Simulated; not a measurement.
# C2H3F2, SMILES [CH2]C(F)F: a rigid scan of one bond length

With the Python package of the program (0.2.0).

Run as a notebook:

In [1]:
```python
import dft as az
import numpy as np
```

In [2]:
```python
BASIS_SET = "cc-pVDZ"
FUNCTIONAL = "R2SCAN0"
```

In [3]:
```python
geometry_ang = [
    ("C", (-0.4002, 0.7142, -0.0206)),
    ("C", (0.3383, -0.4891, -0.0157)),
    ("F", (0.4574, -0.9331, 1.2424)),
    ("F", (-0.2264, -1.4536, -0.7034)),
    ("H", (-1.0733, 0.9762, -0.9013)),
    ("H", (-0.3932, 1.4563, 0.8031)),
    ("H", (1.3587, -0.3389, -0.4503)),
]
c2h3f2 = az.Crystal.molecule()
for symbol, xyz in geometry_ang:
    c2h3f2 = c2h3f2.atom(symbol, xyz)
```

In [4]:
```python
symbols = [site.symbol for site in c2h3f2.cartesian_sites]
start = np.array([site.position_ang for site in c2h3f2.cartesian_sites])
axis = (start[5] - start[0]) / np.linalg.norm(start[5] - start[0])
moving = [5]
lengths, energies = [0.94, 1.02, 1.11, 1.22, 1.39, 1.66, 2.0, 2.44], []
for length in lengths:
    xyz = start.copy()
    xyz[moving] += (length - np.linalg.norm(start[5] - start[0])) * axis
    point = az.Crystal.molecule()
    for symbol, place in zip(symbols, xyz):
        point = point.atom(symbol, place.tolist())
    calculation = (
        point.calculation()
        .basis(gaussian=BASIS_SET)
        .functional(FUNCTIONAL)
        .spin("collinear", total=1)
    )
    summary = calculation.run().report
    energies.append(summary["free_energy_ev"])
    print(f"r = {length:6.3f} A  E = {energies[-1]:.5f} eV  <S^2> = {abs(summary['mean_field']['state']['spin_squared']):.3f}")
```
```text
r =  0.940 A  E = -7550.07003 eV  <S^2> = 0.756
r =  1.020 A  E = -7550.50404 eV  <S^2> = 0.756
r =  1.110 A  E = -7550.58229 eV  <S^2> = 0.757
r =  1.220 A  E = -7550.32746 eV  <S^2> = 0.758
r =  1.390 A  E = -7549.56867 eV  <S^2> = 0.760
r =  1.660 A  E = -7548.14195 eV  <S^2> = 0.787
r =  2.000 A  E = -7546.76710 eV  <S^2> = 1.187
r =  2.440 A  E = -7546.02574 eV  <S^2> = 1.558
```

In [5]:
```python
print("energy above the lowest point (eV):", [round(e - min(energies), 3) for e in energies])
```
```text
energy above the lowest point (eV): [0.512, 0.078, 0.0, 0.255, 1.014, 2.44, 3.815, 4.557]
```

What to keep in mind:
- Total energies depend on the basis set; only differences at equal settings carry meaning.
- The rest of the molecule is held rigid at a force-field or estimated start geometry, and the basis set is modest; single-reference methods fail as a bond breaks.
- The expectation value of S² is noticeably off S(S+1) in at least one run, so that state is spin-contaminated.
- Timing: 72 s on 1 thread of Arm Neoverse V1, with other jobs on the host, peak memory 0.27 GiB.
